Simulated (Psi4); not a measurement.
**CF (SMILES [C]F): U-r2SCAN/cc-pVTZ (sweep point 5)**

What is the vertical ionisation energy of CF at U-r2SCAN/cc-pVTZ (sweep point 5)? The job is set up through a Python script.

The calculation is run with Psi4 1.11.

4 further runs of the same task are left out: 4 set aside as unsound or not needed.

### 1 The molecule

CF: 2 atoms, total charge 0, spin state doublet. SMILES: `[C]F`. Geometry: relaxed at PBE0-D4/def2-TZVP.

Bond lengths: C1–F2 1.268 Å.

### 2 The energy at U-r2SCAN/cc-pVTZ (sweep point 5)

cf.py

```python
import psi4

psi4.set_memory(1600000000)
psi4.set_num_threads(1)
psi4.core.set_output_file('psi4.out', False)

geom = psi4.geometry("""
0 2
C      0.000000     0.000000     0.003080
F      0.000000     0.000000     1.271320
symmetry c1
""")

psi4.set_options({
    'basis': 'cc-pVTZ',
    'reference': 'uks',
    'puream': True,
    'scf_type': 'pk',
    'dft_radial_points': 75,
    'dft_spherical_points': 302,
    'maxiter': 100,
})

result, w = psi4.energy('r2scan', return_wfn=True)
print('E =', round(result, 9))
```

Command:

```
$ python cf.py
```

psi4.out:

```text
[...]
  Running in c1 symmetry.
[...]
  Nuclear repulsion =   22.531673323803066
[...]
  Multiplicity = 2
[...]
  Nalpha       = 8
  Nbeta        = 7
[...]
    Number of basis functions: 60
[...]
   @UKS iter   1:  -137.74572362420628   -3.08730e-01   3.54608e-03 DIIS/ADIIS
[...]
   @UKS iter   8:  -137.76812906767375   -1.09555e-08   3.57054e-07 DIIS
[...]
   @S^2 Observed:                7.556425956E-01
[...]
    Orbital Energies [Eh]
    ---------------------
    Alpha Occupied:
       1A    -24.598660     2A    -10.179522     3A     -1.292398
       4A     -0.659773     5A     -0.512622     6A     -0.507109
       7A     -0.382050     8A     -0.181775
    Alpha Virtual:
       9A     -0.134729    10A      0.123592    11A      0.283960
      12A      0.313544    13A      0.316826    14A      0.384915
      15A      0.618662    16A      0.634479    17A      0.648430
      18A      0.726263    19A      0.730514    20A      0.844396
      21A      0.852721    22A      1.108914    23A      1.448379
      24A      1.847756    25A      1.849237    26A      1.875856
[...]
  @UKS Final Energy:  -137.76812906767375
   => Energetics <=
    Nuclear Repulsion Energy =             22.5316733238030658
    One-Electron Energy =                -234.1170379473824710
    Two-Electron Energy =                  89.4898337945926983
    DFT Exchange-Correlation Energy =     -15.6725982386870424
    Empirical Dispersion Energy =           0.0000000000000000
    VV10 Nonlocal Energy =                  0.0000000000000000
    Total Energy =                       -137.7681290676737547
[...]
 Multipole Moments:
 ------------------------------------------------------------------------------------
     Multipole            Electronic (a.u.)      Nuclear  (a.u.)        Total (a.u.)
 ------------------------------------------------------------------------------------
 L = 1.  Multiply by 2.5417464519 to convert [e a0] to [Debye]
 Dipole X            :         -0.0000000            0.0000000           -0.0000000
 Dipole Y            :         -0.0000000            0.0000000           -0.0000000
 Dipole Z            :          0.8108259           -0.4631463            0.3476796
 Magnitude           :                                                    0.3476796
[...]
```

The script printed:

```text
E = -137.768129068
```

It took 5.4 s on 1 thread of Intel Xeon at 2.70GHz, shared host; peak memory 0.44 GiB.

### 3 The singlet cation, same level

calc.py

```python
import psi4

psi4.set_memory(1600000000)
psi4.set_num_threads(1)
psi4.set_output_file('cf.out', False)

geom = psi4.geometry("""
1 1
C      0.000000     0.000000     0.003080
F      0.000000     0.000000     1.271320
symmetry c1
""")

psi4.set_options(dict(basis='cc-pVTZ', reference='rks', puream=True, scf_type='pk', dft_radial_points=75, dft_spherical_points=302))

E = psi4.energy('r2scan')
print(f'r2scan energy: {E:.10f} Eh')
```

Command:

```
$ python calc.py
```

cf.out:

```text
[...]
  Running in c1 symmetry.
[...]
  Nuclear repulsion =   22.531673323803066
[...]
  Multiplicity = 1
[...]
  Nalpha       = 7
  Nbeta        = 7
[...]
    Number of basis functions: 60
[...]
   @RKS iter   1:  -137.39770181317451    3.92914e-02   2.20835e-03 ADIIS/DIIS
[...]
   @RKS iter   7:  -137.40870870569228   -3.38952e-09   1.00374e-07 DIIS
[...]
    Orbital Energies [Eh]
    ---------------------
    Doubly Occupied:
       1A    -25.027624     2A    -10.693899     3A     -1.696943
       4A     -1.050821     5A     -0.893827     6A     -0.893827
       7A     -0.771653
[...]
  @RKS Final Energy:  -137.40870870569228
   => Energetics <=
    Nuclear Repulsion Energy =             22.5316733238030658
    One-Electron Energy =                -227.9359131927087390
    Two-Electron Energy =                  83.2387521633961427
    DFT Exchange-Correlation Energy =     -15.2432210001827499
    Empirical Dispersion Energy =           0.0000000000000000
    VV10 Nonlocal Energy =                  0.0000000000000000
    Total Energy =                       -137.4087087056922769
[...]
 Multipole Moments:
 ------------------------------------------------------------------------------------
     Multipole            Electronic (a.u.)      Nuclear  (a.u.)        Total (a.u.)
 ------------------------------------------------------------------------------------
 L = 1.  Multiply by 2.5417464519 to convert [e a0] to [Debye]
 Dipole X            :         -0.0000000            0.0000000           -0.0000000
 Dipole Y            :         -0.0000000            0.0000000           -0.0000000
 Dipole Z            :         -0.1767452           -0.4631463           -0.6398915
 Magnitude           :                                                    0.6398915
[...]
```

On the terminal:

```text
r2scan energy: -137.4087087057 Eh
```

Wall time 6 s (1 thread of Intel Xeon at 2.70GHz, shared host); peak memory 0.43 GiB.

### 4 Outcome

At U-r2SCAN/cc-pVTZ (sweep point 5):

| quantity | value |
| --- | --- |
| doublet CF: total energy | -137.76813 Eh |
| doublet CF: dipole moment | 0.88 D |
| doublet CF: HOMO energy (highest over α and β) | -4.95 eV |
| doublet CF: LUMO energy (lowest over α and β) | -3.67 eV |
| doublet CF: ⟨S²⟩ | 0.756 |
| singlet cation: total energy | -137.40871 Eh |
| singlet cation: HOMO energy | -21.00 eV |
| singlet cation: LUMO energy | -14.45 eV |
| singlet cation: HOMO–LUMO gap | 6.54 eV |
| vertical ionisation energy (to the singlet cation) | 9.780 eV |

Removing an electron at fixed nuclei costs 9.78 eV (944 kJ/mol). 
